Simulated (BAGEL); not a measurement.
# One shape, several levels: triplet C6H12

Aim: a comparison of 4 runs (UHF/STO-3G, UHF/3-21G, ROHF/6-31G*, UHF/6-31G*) of triplet C6H12. 

Program for the calculation: BAGEL 1.2.2.

1 further run of the same task is left out (set aside as unsound or not needed).

### 1 The system as given

The species is C6H12 (18 atoms), meant as a triplet with charge 0. As SMILES of the parent species, `CC/C=C/CC`. The shape is that of a PBE0-D4/def2-TZVP optimisation. This is one conformer, not always the lowest. That shape belongs to the parent species and isn't relaxed for this state.

Some bond lengths: C1–C2 1.525 Å, C2–C3 1.492 Å, C3–C4 1.327 Å, C4–C5 1.492 Å, C5–C6 1.525 Å, C1–H7 1.093 Å, C1–H8 1.093 Å, C1–H9 1.093 Å, C2–H10 1.094 Å, C2–H11 1.097 Å, C3–H12 1.091 Å, C4–H13 1.091 Å, C5–H14 1.094 Å, C5–H15 1.097 Å, C6–H16 1.093 Å, C6–H17 1.093 Å. Some angles: C1–C2–C3 112.6°, C2–C3–C4 125.4°, C3–C4–C5 125.4°, C4–C5–C6 112.6°, C1–C2–H10 110.0°, C1–C2–H11 108.8°, C3–C2–H10 109.4°, C3–C2–H11 109.3°, C2–C1–H7 111.3°, C2–C1–H8 111.1°.

### 2 The energy at UHF/STO-3G (density fitting with cc-pvqz-jkfit) (run 1)

calc.json reads:

```json
{ "bagel" : [

{
  "title" : "molecule",
  "basis" : "sto-3g",
  "df_basis" : "cc-pvqz-jkfit",
  "angstrom" : "true",
  "geometry" : [
    { "atom" : "C", "xyz" : [   -1.125390,   -2.569810,   -0.377930 ] },
    { "atom" : "C", "xyz" : [    0.090380,   -1.813240,   -0.901280 ] },
    { "atom" : "C", "xyz" : [    0.506520,   -0.702160,    0.003980 ] },
    { "atom" : "C", "xyz" : [    0.550740,    0.582490,   -0.326840 ] },
    { "atom" : "C", "xyz" : [    0.941640,    1.696440,    0.586120 ] },
    { "atom" : "C", "xyz" : [   -0.175110,    2.717000,    0.775090 ] },
    { "atom" : "H", "xyz" : [   -1.390420,   -3.399140,   -1.037950 ] },
    { "atom" : "H", "xyz" : [   -0.932970,   -2.983110,    0.615900 ] },
    { "atom" : "H", "xyz" : [   -1.990690,   -1.907560,   -0.298380 ] },
    { "atom" : "H", "xyz" : [   -0.117990,   -1.412040,   -1.897940 ] },
    { "atom" : "H", "xyz" : [    0.923270,   -2.518010,   -1.017010 ] },
    { "atom" : "H", "xyz" : [    0.779960,   -0.988480,    1.020540 ] },
    { "atom" : "H", "xyz" : [    0.268490,    0.869810,   -1.340720 ] },
    { "atom" : "H", "xyz" : [    1.241490,    1.284890,    1.554840 ] },
    { "atom" : "H", "xyz" : [    1.822920,    2.207210,    0.178370 ] },
    { "atom" : "H", "xyz" : [   -0.483800,    3.143460,   -0.183240 ] },
    { "atom" : "H", "xyz" : [    0.144870,    3.540110,    1.418310 ] },
    { "atom" : "H", "xyz" : [   -1.053920,    2.252150,    1.228150 ] }
  ]
},
{ "title" : "uhf", "nopen" : 2 },
{ "title" : "print", "file" : "orbitals.molden", "orbitals" : "true" }

]}
```

Run with:

```
$ BAGEL_NUM_THREADS=1 BAGEL calc.json > calc.out
```

The log of the run:

```text
* using 1 threads per process

  ===============================================================
  ===============================================================

  *** Geometry ***

  { "atom" : "C", "xyz" : [     -2.126679,     -4.856237,     -0.714184 ] },
  { "atom" : "C", "xyz" : [      0.170793,     -3.426527,     -1.703172 ] },
  { "atom" : "C", "xyz" : [      0.957184,     -1.326890,      0.007521 ] },
  { "atom" : "C", "xyz" : [      1.040748,      1.100747,     -0.617638 ] },
  { "atom" : "C", "xyz" : [      1.779442,      3.205807,      1.107606 ] },
  { "atom" : "C", "xyz" : [     -0.330910,      5.134386,      1.464708 ] },
[... 10 lines of this table left out ...]
  { "atom" : "H", "xyz" : [      0.273765,      6.689838,      2.680217 ] },
  { "atom" : "H", "xyz" : [     -1.991620,      4.255947,      2.320867 ] },

  Number of auxiliary basis functions:     1248

  Since a DF basis is specified, we compute 2- and 3-index integrals:
    o Being stored without compression. Storage requirement is 0.018 GB

  Number of basis functions:       42
  Number of electrons      :       48

    * METHOD: MOLECULE                             2.36

  *** Open-shell HF ***

  === Nuclear Repulsion ===
   228.4081521274

      * DIIS with orbital gradients will be used.

  === UHF iteration (sto-3g) ===
      0       -231.19374658          0.01587895           0.34
      1       -231.26053707          0.00479704           0.33
      2       -231.26825611          0.00157876           0.33
      3       -231.26962371          0.00037846           0.31
      4       -231.26983018          0.00008555           0.32
      5       -231.26989083          0.00002391           0.34
[... 6 lines of this table left out ...]
     12       -231.26990620          0.00000002           0.32
     13       -231.26990620          0.00000001           0.33
    * SCF iteration converged.

    * S^2 (UHF) is 2.0230

    * Permanent dipole moment:
           (    0.000246,    -0.000027,    -0.000081) a.u.

    * METHOD: UHF                                  4.83

    * METHOD: PRINT                                0.01

  ===============================================================
```

Run time: 7.5 s. Hardware: 1 thread of Arm Neoverse V1, shared host; peak memory 0.15 GiB.

### 3 A single-point energy at UHF/3-21G (density fitting with cc-pvqz-jkfit) (run 2)

input.json reads:

```json
{ "bagel": [

{
  "title": "molecule",
  "basis": "3-21g",
  "df_basis": "cc-pvqz-jkfit",
  "angstrom": true,
  "geometry": [
    { "atom": "C", "xyz": [      -1.125390,      -2.569810,      -0.377930 ] },
    { "atom": "C", "xyz": [       0.090380,      -1.813240,      -0.901280 ] },
    { "atom": "C", "xyz": [       0.506520,      -0.702160,       0.003980 ] },
    { "atom": "C", "xyz": [       0.550740,       0.582490,      -0.326840 ] },
    { "atom": "C", "xyz": [       0.941640,       1.696440,       0.586120 ] },
    { "atom": "C", "xyz": [      -0.175110,       2.717000,       0.775090 ] },
    { "atom": "H", "xyz": [      -1.390420,      -3.399140,      -1.037950 ] },
    { "atom": "H", "xyz": [      -0.932970,      -2.983110,       0.615900 ] },
    { "atom": "H", "xyz": [      -1.990690,      -1.907560,      -0.298380 ] },
    { "atom": "H", "xyz": [      -0.117990,      -1.412040,      -1.897940 ] },
    { "atom": "H", "xyz": [       0.923270,      -2.518010,      -1.017010 ] },
    { "atom": "H", "xyz": [       0.779960,      -0.988480,       1.020540 ] },
    { "atom": "H", "xyz": [       0.268490,       0.869810,      -1.340720 ] },
    { "atom": "H", "xyz": [       1.241490,       1.284890,       1.554840 ] },
    { "atom": "H", "xyz": [       1.822920,       2.207210,       0.178370 ] },
    { "atom": "H", "xyz": [      -0.483800,       3.143460,      -0.183240 ] },
    { "atom": "H", "xyz": [       0.144870,       3.540110,       1.418310 ] },
    { "atom": "H", "xyz": [      -1.053920,       2.252150,       1.228150 ] }
  ]
},

{ "title": "uhf", "nopen": 2 },

{ "title": "print", "file": "orbitals.molden", "orbitals": true }

]}
```

Run with:

```
$ BAGEL_NUM_THREADS=1 BAGEL input.json > input.out
```

The log of the run:

```text
* using 1 threads per process

  ===============================================================
  ===============================================================

  *** Geometry ***

  { "atom" : "C", "xyz" : [     -2.126679,     -4.856237,     -0.714184 ] },
  { "atom" : "C", "xyz" : [      0.170793,     -3.426527,     -1.703172 ] },
  { "atom" : "C", "xyz" : [      0.957184,     -1.326890,      0.007521 ] },
  { "atom" : "C", "xyz" : [      1.040748,      1.100747,     -0.617638 ] },
  { "atom" : "C", "xyz" : [      1.779442,      3.205807,      1.107606 ] },
  { "atom" : "C", "xyz" : [     -0.330910,      5.134386,      1.464708 ] },
[... 10 lines of this table left out ...]
  { "atom" : "H", "xyz" : [      0.273765,      6.689838,      2.680217 ] },
  { "atom" : "H", "xyz" : [     -1.991620,      4.255947,      2.320867 ] },

  Number of auxiliary basis functions:     1248

  Since a DF basis is specified, we compute 2- and 3-index integrals:
    o Being stored without compression. Storage requirement is 0.061 GB

  Number of basis functions:       78
  Number of electrons      :       48

    * METHOD: MOLECULE                             2.38

  *** Open-shell HF ***

  === Nuclear Repulsion ===
   228.4081521274

      * DIIS with orbital gradients will be used.

  === UHF iteration (3-21g) ===
      0       -232.59373952          0.02945184           0.67
      1       -232.72760131          0.00756054           0.68
      2       -232.74456808          0.00327842           0.67
      3       -232.74734942          0.00105367           0.67
      4       -232.74832581          0.00021897           0.67
      5       -232.74844200          0.00005207           0.69
[... 8 lines of this table left out ...]
     14       -232.74846510          0.00000001           0.65
     15       -232.74846510          0.00000001           0.66
    * SCF iteration converged.

    * S^2 (UHF) is 2.0226

    * Permanent dipole moment:
           (    0.004031,    -0.000464,    -0.001250) a.u.

    * METHOD: UHF                                 11.36

    * METHOD: PRINT                                0.02

  ===============================================================
```

Run time: 14 s. Hardware: 1 thread of Arm Neoverse V1, shared host; peak memory 0.26 GiB.

### 4 The energy at ROHF/6-31G(d) (density fitting with cc-pvqz-jkfit, spherical functions) (run 3)

calc.json reads:

```json
{ "bagel": [

{
  "title": "molecule",
  "basis": "6-31gs.json",
  "df_basis": "cc-pvqz-jkfit",
  "angstrom": "true",
  "geometry": [
    { "atom": "C", "xyz": [      -1.125390,      -2.569810,      -0.377930 ] },
    { "atom": "C", "xyz": [       0.090380,      -1.813240,      -0.901280 ] },
    { "atom": "C", "xyz": [       0.506520,      -0.702160,       0.003980 ] },
    { "atom": "C", "xyz": [       0.550740,       0.582490,      -0.326840 ] },
    { "atom": "C", "xyz": [       0.941640,       1.696440,       0.586120 ] },
    { "atom": "C", "xyz": [      -0.175110,       2.717000,       0.775090 ] },
    { "atom": "H", "xyz": [      -1.390420,      -3.399140,      -1.037950 ] },
    { "atom": "H", "xyz": [      -0.932970,      -2.983110,       0.615900 ] },
    { "atom": "H", "xyz": [      -1.990690,      -1.907560,      -0.298380 ] },
    { "atom": "H", "xyz": [      -0.117990,      -1.412040,      -1.897940 ] },
    { "atom": "H", "xyz": [       0.923270,      -2.518010,      -1.017010 ] },
    { "atom": "H", "xyz": [       0.779960,      -0.988480,       1.020540 ] },
    { "atom": "H", "xyz": [       0.268490,       0.869810,      -1.340720 ] },
    { "atom": "H", "xyz": [       1.241490,       1.284890,       1.554840 ] },
    { "atom": "H", "xyz": [       1.822920,       2.207210,       0.178370 ] },
    { "atom": "H", "xyz": [      -0.483800,       3.143460,      -0.183240 ] },
    { "atom": "H", "xyz": [       0.144870,       3.540110,       1.418310 ] },
    { "atom": "H", "xyz": [      -1.053920,       2.252150,       1.228150 ] }
  ]
},

{
  "title": "rohf",
  "nopen": 2
},

{
  "title": "print",
  "file": "orbitals.molden",
  "orbitals": "true"
}

]}
```

The basis set 6-31G* is read from a file made from the Basis Set Exchange's data (not shown).

Run with:

```
$ BAGEL_NUM_THREADS=1 BAGEL calc.json > calc.out
```

The log of the run:

```text
* using 1 threads per process

  ===============================================================
  ===============================================================

  *** Geometry ***

  { "atom" : "C", "xyz" : [     -2.126679,     -4.856237,     -0.714184 ] },
  { "atom" : "C", "xyz" : [      0.170793,     -3.426527,     -1.703172 ] },
  { "atom" : "C", "xyz" : [      0.957184,     -1.326890,      0.007521 ] },
  { "atom" : "C", "xyz" : [      1.040748,      1.100747,     -0.617638 ] },
  { "atom" : "C", "xyz" : [      1.779442,      3.205807,      1.107606 ] },
  { "atom" : "C", "xyz" : [     -0.330910,      5.134386,      1.464708 ] },
[... 10 lines of this table left out ...]
  { "atom" : "H", "xyz" : [      0.273765,      6.689838,      2.680217 ] },
  { "atom" : "H", "xyz" : [     -1.991620,      4.255947,      2.320867 ] },

  Number of auxiliary basis functions:     1248

  Since a DF basis is specified, we compute 2- and 3-index integrals:
    o Being stored without compression. Storage requirement is 0.116 GB

  Number of basis functions:      108
  Number of electrons      :       48

    * METHOD: MOLECULE                             2.64

  *** Open-shell HF ***

  === Nuclear Repulsion ===
   228.4081521274

      * DIIS with orbital gradients will be used.

  === ROHF iteration (6-31gs.json) ===
      0       -233.83327159          0.02598383           0.99
      1       -234.00660490          0.00870119           0.97
      2       -234.03168560          0.00367966           0.97
      3       -234.03605798          0.00111748           0.97
      4       -234.03706202          0.00022129           0.96
      5       -234.03722225          0.00006523           0.96
[... 8 lines of this table left out ...]
     14       -234.03725266          0.00000002           0.97
     15       -234.03725266          0.00000001           0.98
    * SCF iteration converged.

    * S^2 (ROHF) is 2.0000

    * Permanent dipole moment:
           (   -0.021007,     0.002368,     0.006393) a.u.

    * METHOD: ROHF                                16.42

    * METHOD: PRINT                                0.03

  ===============================================================
```

It took 20 s on 1 thread of Arm Neoverse V1, shared host; peak memory 0.37 GiB.

### 5 The energy at UHF/6-31G(d) (density fitting with cc-pvqz-jkfit, spherical functions) (run 4)

hf.json reads:

```json
{ "bagel" : [

{
  "title" : "molecule",
  "basis" : "6-31gs.json",
  "df_basis" : "cc-pvqz-jkfit",
  "angstrom" : true,
  "geometry" : [
    { "atom" : "C", "xyz" : [      -1.125390,      -2.569810,      -0.377930 ] },
    { "atom" : "C", "xyz" : [       0.090380,      -1.813240,      -0.901280 ] },
    { "atom" : "C", "xyz" : [       0.506520,      -0.702160,       0.003980 ] },
    { "atom" : "C", "xyz" : [       0.550740,       0.582490,      -0.326840 ] },
    { "atom" : "C", "xyz" : [       0.941640,       1.696440,       0.586120 ] },
    { "atom" : "C", "xyz" : [      -0.175110,       2.717000,       0.775090 ] },
    { "atom" : "H", "xyz" : [      -1.390420,      -3.399140,      -1.037950 ] },
    { "atom" : "H", "xyz" : [      -0.932970,      -2.983110,       0.615900 ] },
    { "atom" : "H", "xyz" : [      -1.990690,      -1.907560,      -0.298380 ] },
    { "atom" : "H", "xyz" : [      -0.117990,      -1.412040,      -1.897940 ] },
    { "atom" : "H", "xyz" : [       0.923270,      -2.518010,      -1.017010 ] },
    { "atom" : "H", "xyz" : [       0.779960,      -0.988480,       1.020540 ] },
    { "atom" : "H", "xyz" : [       0.268490,       0.869810,      -1.340720 ] },
    { "atom" : "H", "xyz" : [       1.241490,       1.284890,       1.554840 ] },
    { "atom" : "H", "xyz" : [       1.822920,       2.207210,       0.178370 ] },
    { "atom" : "H", "xyz" : [      -0.483800,       3.143460,      -0.183240 ] },
    { "atom" : "H", "xyz" : [       0.144870,       3.540110,       1.418310 ] },
    { "atom" : "H", "xyz" : [      -1.053920,       2.252150,       1.228150 ] }
  ]
},

{ "title" : "uhf", "nopen" : 2 },

{ "title" : "print", "file" : "orbitals.molden", "orbitals" : true }

]}
```

The basis set 6-31G* is read from a file made from the Basis Set Exchange's data (not shown).

Run with:

```
$ BAGEL_NUM_THREADS=1 BAGEL hf.json > hf.out
```

The log of the run:

```text
* using 1 threads per process

  ===============================================================
  ===============================================================

  *** Geometry ***

  { "atom" : "C", "xyz" : [     -2.126679,     -4.856237,     -0.714184 ] },
  { "atom" : "C", "xyz" : [      0.170793,     -3.426527,     -1.703172 ] },
  { "atom" : "C", "xyz" : [      0.957184,     -1.326890,      0.007521 ] },
  { "atom" : "C", "xyz" : [      1.040748,      1.100747,     -0.617638 ] },
  { "atom" : "C", "xyz" : [      1.779442,      3.205807,      1.107606 ] },
  { "atom" : "C", "xyz" : [     -0.330910,      5.134386,      1.464708 ] },
[... 10 lines of this table left out ...]
  { "atom" : "H", "xyz" : [      0.273765,      6.689838,      2.680217 ] },
  { "atom" : "H", "xyz" : [     -1.991620,      4.255947,      2.320867 ] },

  Number of auxiliary basis functions:     1248

  Since a DF basis is specified, we compute 2- and 3-index integrals:
    o Being stored without compression. Storage requirement is 0.116 GB

  Number of basis functions:      108
  Number of electrons      :       48

    * METHOD: MOLECULE                             2.65

  *** Open-shell HF ***

  === Nuclear Repulsion ===
   228.4081521274

      * DIIS with orbital gradients will be used.

  === UHF iteration (6-31gs.json) ===
      0       -233.83327159          0.02598383           0.98
      1       -234.01448754          0.00863663           0.95
      2       -234.04027950          0.00363698           0.96
      3       -234.04469091          0.00109899           0.97
      4       -234.04598251          0.00022069           0.97
      5       -234.04610912          0.00007485           0.96
[... 8 lines of this table left out ...]
     14       -234.04613668          0.00000002           0.97
     15       -234.04613668          0.00000001           0.97
    * SCF iteration converged.

    * S^2 (UHF) is 2.0226

    * Permanent dipole moment:
           (   -0.019305,     0.002176,     0.005874) a.u.

    * METHOD: UHF                                 16.44

    * METHOD: PRINT                                0.03

  ===============================================================
```

Run time: 20 s. Hardware: 1 thread of Arm Neoverse V1, shared host; peak memory 0.37 GiB.

### 6 All runs side by side

| run | level | energy (Eh) | dipole moment (D) | ⟨S²⟩ | wall time |
| --- | --- | --- | --- | --- | --- |
| 1 | UHF/STO-3G (density fitting with cc-pvqz-jkfit) | -231.269906 | 0.00 | 2.023 | 7.5 s |
| 2 | UHF/3-21G (density fitting with cc-pvqz-jkfit) | -232.748465 | 0.01 | 2.023 | 14 s |
| 3 | ROHF/6-31G* (density fitting with cc-pvqz-jkfit, spherical functions) | -234.037253 | 0.06 | 2.000 | 20 s |
| 4 | UHF/6-31G* (density fitting with cc-pvqz-jkfit, spherical functions) | -234.046137 | 0.05 | 2.023 | 20 s |

### 7 Outcome

| quantity | value |
| --- | --- |
| run 4: total energy | -234.04614 Eh |
| run 4: dipole moment | 0.05 D |
| run 4: ⟨S²⟩ | 2.023 |

The dipole moment (its size) runs from 0.00 D (UHF/STO-3G) to 0.06 D (ROHF/6-31G*). The two ends differ in method and basis. In run 1 the basis is minimal, so the values are rough. All runs together took 61 s, the longest 20 s.
